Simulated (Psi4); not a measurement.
# ClF (chlorine monofluoride) at MP4(SDQ)/LANL2DZ (core potential, Cartesian functions)

What is the energy change on altering one bond length of ClF (chlorine monofluoride) at MP4(SDQ)/LANL2DZ (core potential, Cartesian functions)? 

The calculation is run with Psi4 1.11.

2 further runs of the same task are left out: 1 that didn't finish, 1 set aside as unsound or not needed.

**1. The structure to begin with**

ClF has 2 atoms, charge 0, and is taken as a singlet. SMILES: `FCl`. The coordinates come from a GFN2-xTB relaxation.

Bond lengths: F1–Cl2 1.682 Å.

**2. Vibrational wavenumbers at MP4(SDQ)/LANL2DZ (core potential, Cartesian functions)**

calc.py

```python
import psi4

psi4.set_memory('1600 MB')
psi4.set_num_threads(1)
psi4.set_output_file('clf.out', False)

m = psi4.geometry("""
0 1
F      0.000000     0.000000     0.000000
Cl     0.000000     0.000000     1.682250
no_reorient
no_com
""")

psi4.set_options({
    'basis': 'LANL2DZ',
    'reference': 'rhf',
    'scf_type': 'pk',
    'rotational_symmetry_number': 1,
})

e_tot = psi4.frequency("mp4(sdq)", molecule=m)
print(f'total energy {e_tot:.8f} hartree = {e_tot * 27.211386:.5f} eV')
for k in ('ZPVE', 'ENTHALPY', 'GIBBS FREE ENERGY'):
    print(f'{k}: {psi4.variable(k):.8f} Eh')
```

Command:

```bash
python calc.py
```

clf.out:

```text
[...]
    !!!  WARNING: ECP capability is in beta. Please check occupations closely.  !!!
[...]
  Running in c2v symmetry.
[...]
  Nuclear repulsion =   19.817603966241641
[...]
  Multiplicity = 1
[...]
  Nalpha       = 8
  Nbeta        = 8
[...]
    Number of basis functions: 17
[...]
   @RHF iter   1:  -114.01001229709024   -1.78310e+00   2.20353e-02 DIIS/ADIIS
[...]
      * MP2 total energy:                   -114.207913384769
[...]
      * MP3 total energy:                   -114.205525055443
[...]
  Running in cs symmetry.
[...]
      * MP2 total energy:                   -114.207913403806
[...]
      * MP3 total energy:                   -114.205525073539
[...]
   @RHF iter  15:  -114.04341504447649    4.26326e-14   1.94012e-12 DIIS
[...]
    Orbital Energies [Eh]
    ---------------------
    Doubly Occupied:
       1Ap   -26.361929     2Ap    -1.633555     3Ap    -1.106177
       4Ap    -0.722149     1App   -0.722149     5Ap    -0.667591
       6Ap    -0.514537     2App   -0.514537
[...]
  @RHF Final Energy:  -114.04341504447649
   => Energetics <=
    Nuclear Repulsion Energy =             19.8176019750450649
    One-Electron Energy =                -203.2367875373684001
    Two-Electron Energy =                  69.3757705178468314
    Total Energy =                       -114.0434150444764896
[...]
 Multipole Moments:
 ------------------------------------------------------------------------------------
     Multipole            Electronic (a.u.)      Nuclear  (a.u.)        Total (a.u.)
 ------------------------------------------------------------------------------------
 L = 1.  Multiply by 2.5417464519 to convert [e a0] to [Debye]
 Dipole X            :          0.0000000            0.0000000            0.0000000
 Dipole Y            :          0.0050866           -0.0047988            0.0002877
 Dipole Z            :        -21.6110695           22.2529424            0.6418729
 Magnitude           :                                                    0.6418729
[...]
      * MP2 total energy:                   -114.207913403806
[...]
      * MP3 total energy:                   -114.205525073539
[...]
  ==> Harmonic Vibrational Analysis <==
[...]
  Freq [cm^-1]                204.0477i           204.0469i            859.3824
[...]
  IR activ [km/mol]             3.2285              3.2285              9.5625
[...]
  Total E_0, Enthalpy at 0 [K]                                                         -114.21039782 [Eh]
[...]
  Total H, Enthalpy at  298.15 [K]                                                     -114.20703027 [Eh]
[...]
  Total G, Gibbs energy at  298.15 [K]                                                 -114.23275738 [Eh]
[...]
```

Standard output:

```text
Warning: thermodynamics relations excluded imaginary frequencies: ['204.0477i' '204.0469i']
total energy -114.21235564 hartree = -3107.87650 eV
ZPVE: 0.00195782 Eh
ENTHALPY: -114.20703027 Eh
GIBBS FREE ENERGY: -114.23275738 Eh
```

It took 4.2 s on 1 thread of INTEL XEON PLATINUM 8581C at 2.30GHz (Emerald Rapids), shared host; peak memory 0.21 GiB.

**3. The distorted shape: the energy at MP4(SDQ)/LANL2DZ (core potential, Cartesian functions)**

job.json

```json
{
 "schema_name": "qcschema_input",
 "schema_version": 1,
 "molecule": {
  "schema_name": "qcschema_molecule",
  "schema_version": 2,
  "symbols": ["F", "Cl"],
  "geometry": [0.0, 0.0, -0.63579835, 0.0, 0.0, 3.17899177],
  "molecular_charge": 0,
  "molecular_multiplicity": 1,
  "fix_com": true,
  "fix_orientation": true
 },
 "driver": "energy",
 "model": {
  "method": "mp4(sdq)",
  "basis": "LANL2DZ"
 },
 "keywords": {
  "reference": "rhf",
  "scf_type": "pk"
 }
}
```

Command:

```bash
psi4 --qcschema job.json -n 1 --memory 1600MB
```

stdout:

```text
[...]
    !!!  WARNING: ECP capability is in beta. Please check occupations closely.  !!!
[...]
  Running in c2v symmetry.
[...]
  Nuclear repulsion =   16.514670012828908
[...]
  Multiplicity = 1
[...]
  Nalpha       = 8
  Nbeta        = 8
[...]
    Number of basis functions: 17
[...]
   @RHF iter   1:  -113.93815975613940   -1.94977e+00   3.15624e-02 ADIIS/DIIS
[...]
   @RHF iter  10:  -114.01255768705576   -1.84741e-13   5.91500e-09 DIIS
[...]
    Orbital Energies [Eh]
    ---------------------
    Doubly Occupied:
       1A1   -26.366021     2A1    -1.562482     3A1    -1.111236
       1B2    -0.681064     1B1    -0.681064     4A1    -0.590175
       2B2    -0.536704     2B1    -0.536704
[...]
  @RHF Final Energy:  -114.01255768705576
   => Energetics <=
    Nuclear Repulsion Energy =             16.5146700128289083
    One-Electron Energy =                -196.9235580009933244
    Two-Electron Energy =                  66.3963303011086623
    Total Energy =                       -114.0125576870557609
[...]
 Multipole Moments:
 ------------------------------------------------------------------------------------
     Multipole            Electronic (a.u.)      Nuclear  (a.u.)        Total (a.u.)
 ------------------------------------------------------------------------------------
 L = 1.  Multiply by 2.5417464519 to convert [e a0] to [Debye]
 Dipole X            :          0.0000000            0.0000000            0.0000000
 Dipole Y            :          0.0000000            0.0000000            0.0000000
 Dipole Z            :        -15.7060895           16.5307572            0.8246678
 Magnitude           :                                                    0.8246678
[...]
      * MP2 total energy:                   -114.202010398566
[...]
      * MP3 total energy:                   -114.198987895528
[...]
```

The result, in JSON:

```text
{
 "driver": "energy",
 "model": {
  "method": "mp4(sdq)",
  "basis": "LANL2DZ"
 },
 "success": true,
 "return_result": -114.2096530451978,
 "properties": {
  "calcinfo_nbasis": 17,
  "calcinfo_nmo": 17,
  "calcinfo_nalpha": 8,
  "calcinfo_nbeta": 8,
  "calcinfo_natom": 2,
  "nuclear_repulsion_energy": 16.51467001282891,
  "return_energy": -114.2096530451978,
  "scf_one_electron_energy": -196.92355800099332,
  "scf_two_electron_energy": 66.39633030110866,
  "scf_dipole_moment": [0.0, 0.0, 0.8246677784797374],
  "scf_total_energy": -114.01255768705576,
  "scf_iterations": 10,
  "mp2_same_spin_correlation_energy": -0.0441716684249123,
  "mp2_opposite_spin_correlation_energy": -0.14528104308578166,
  "mp2_singles_energy": 0.0,
  "mp2_doubles_energy": -0.18945271151069396,
  "mp2_correlation_energy": -0.18945271151069396,
  "mp2_total_energy": -114.20201039856646
 }
}
```

Wall time 1.3 s (1 thread of INTEL XEON PLATINUM 8581C at 2.30GHz (Emerald Rapids), shared host); peak memory 0.19 GiB.

**4. Results**

Level: MP4(SDQ)/LANL2DZ (core potential, Cartesian functions).

| quantity | value |
| --- | --- |
| first shape: total energy | -114.21236 Eh |
| first shape: correlation energy | -168.9 mEh |
| first shape: harmonic wavenumber | 859 cm⁻¹ |
| first shape: zero-point energy | 5.1 kJ/mol |
| first shape: ideal-gas entropy at 298.15 K (symmetry number 1 as used) | 54.1 cal/(mol K) |
| distorted shape: total energy | -114.20965 Eh |
| distorted shape: HOMO energy (Hartree–Fock orbitals) | -14.60 eV |
| distorted shape: LUMO energy (Hartree–Fock orbitals) | -2.27 eV |
| distorted shape: HOMO–LUMO gap (Hartree–Fock orbitals) | 12.33 eV |
| distorted shape: correlation energy | -197.1 mEh |
| energy change with the F1–Cl2 bond stretched from 1.682 to 2.019 Å | 0.074 eV |

**Reading.** With the F1–Cl2 bond stretched from 1.682 to 2.019 Å the energy rises by 0.07 eV (7.1 kJ/mol). The first shape isn't relaxed at this level, so the change isn't measured from a minimum. The one mode (first shape) is real. The vibrations (first shape) are taken at a shape not relaxed at this level, so they aren't the harmonic values of a minimum.
